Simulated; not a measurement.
# How far each method lies from full CI for NS⁺, singlet

Geometry: a point of a stretch scan, not a stationary point.

```xyz
2

N     0.0000    0.0000    0.0000
S     0.0000    0.0000    4.9080
```

Basis 6-31G. Only valence electrons are correlated (noble-gas cores frozen). Prefix R: restricted or restricted open-shell reference; prefix U: unrestricted. Active spaces: pair = (2e, 2o) about the gap; valence = (10e, 8o) chosen from the atoms' valence shells.

Full CI is exact within this basis and frozen core; it isn't the basis-set limit. The frozen core follows each run's orbitals, which can shift R against U totals by a few meV.

Unrestricted rows (U) aren't spin-pure: their determinants' ⟨S²⟩ exceeds S(S+1) by up to 3.01, so they mix in states of higher spin.

- UHF ⟨S²⟩: 3.005

```tsv
level	E − E(full CI) (kcal/mol)	wall time
UHF	28.04	–
UMP2	6.26	–
UCCSD	0.09	–
UCCSD(T)	-0.06	4 s
UCCSDT	-0.11	–
UCCSDT(Q)	-0.11	14 s
UCCSDTQ	-0.11	2.1 min
CASSCF (valence space)	30.13	–
NEVPT2 (valence space)	9.88	2.6 s
MRCISD (valence space)	0.56	–
MRCISD+Q (valence space)	-0.09	3.2 s
```

Run but not shown, since their state, orbitals or frozen core can't be matched to the reference's or they repeat it: BCCD(T), CASSCF (pair space), NEVPT2 (pair space), MRCISD (pair space), MRCISD+Q (pair space).

Times hold each run's SCF and search for its determinant on a shared host, so for small cases they say little of a method's own cost; they ran on 1 thread of Arm Neoverse V1.

The full-CI state has the irrep A1 of C2v, in the program's axes (one component, if the state is degenerate).

Natural occupations of full CI about the gap: 1.992 1.986 1.012 0.999 0.999 0.995 0.995 0.982 0.011 0.006; effectively unpaired electrons, Σ n²(2−n)², 6.00. No single determinant describes this state well, so single-reference rows can miss without a flag.
